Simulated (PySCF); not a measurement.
Predicted microwave data (PBE0/def2-SVPD in PySCF (dipole) on a GFN2-xTB geometry, gas phase) for one isomer of C5H7N:

| Item | Value |
| --- | --- |
| Rotational constants | A = 6936, B = 2395, C = 2035 MHz |
| Dipole components | \|μa\| = 0.04 D, \|μb\| = 2.03 D, \|μc\| = 0.67 D |
| Inertial defect | -35.47 u·Å² |
| κ | -0.85 |

Question: Which structure is it? (One computed conformer of each.)
A. `[H]/[N:6]=[C:4](/[CH2:3][C:2]#[CH:1])[CH3:5]` with C2–C3–C4–C5 -59°
B. `[CH:1]#[C:2]/[CH:3]=[CH:4]/[CH2:5][NH2:6]` with C3–C4–C5–N6 116°, C4–C5–N6–H 60° and -59°
C. `[CH2:1]=[C:2]1[CH:3]=[C:4]1[CH2:5][NH2:6]` with C3–C4–C5–N6 0°, C4–C5–N6–H -59° and 59°
D. `[CH2:1]=[CH:2][CH2:3][CH2:4][C:5]#[N:6]` with C1–C2–C3–C4 -117°, C2–C3–C4–C5 -63° (4-pentenenitrile)
E. `[CH2:1]=[CH:2][CH2:3][C@@H:4]1[CH:5]=[N:6]1` with C1–C2–C3–C4 118°, C2–C3–C4–C5 -93°
F. 1-methylpyrrole (`Cn1cccc1`)

Answer: A. It is [H]/N=C(\C)CC#C, an asymmetric top, point group C1. The candidates at the same level (rigid rotor, commonest isotopes):

| SMILES | A (MHz) | B (MHz) | C (MHz) | μa (D) | μb (D) | μc (D) | Δ (u·Å²) | point group | rotor |
| --- | --- | --- | --- | --- | --- | --- | --- | --- | --- |
| Cn1cccc1 | 8909 | 3613 | 2613 | 2.16 | 0.00 | 0.01 | -3.19 | Cs | asymmetric top |
| [H]/N=C(\C)CC#C | 6936 | 2395 | 2035 | 0.04 | 2.03 | 0.67 | -35.47 | C1 | asymmetric top |
| C=CCCC#N | 8338 | 2007 | 1749 | 2.75 | 2.79 | 0.53 | -23.50 | C1 | near-prolate asymmetric top |
| C=C1C=C1CN | 11565 | 1980 | 1724 | 1.34 | 1.36 | 0.00 | -5.84 | Cs | near-prolate asymmetric top |
| C#C/C=C/CN | 16675 | 1419 | 1381 | 0.22 | 0.52 | 0.25 | -20.37 | C1 | near-prolate asymmetric top |
| C=CC[C@@H]1C=N1 | 10624 | 2044 | 1899 | 1.27 | 1.21 | 0.93 | -28.69 | C1 | near-prolate asymmetric top |

`C#C/C=C/CN` has A 140 % too high; `C=CCCC#N` has A 20 % too high; `Cn1cccc1` has B 51 % too high; `C=C1C=C1CN` has A 67 % too high; `C=CC[C@@H]1C=N1` has A 53 % too high. No structure here is proved a minimum.

Cost: 6 timed runs behind this (TDDFT PBE0/def2-SVPD; inputs of 13 atoms) took 15 to 44 s of wall time each (median 20 s), on one thread of Arm Neoverse V2 or Intel Xeon at 2.5 GHz (where recorded). Some hosts were shared, so the times are rough.
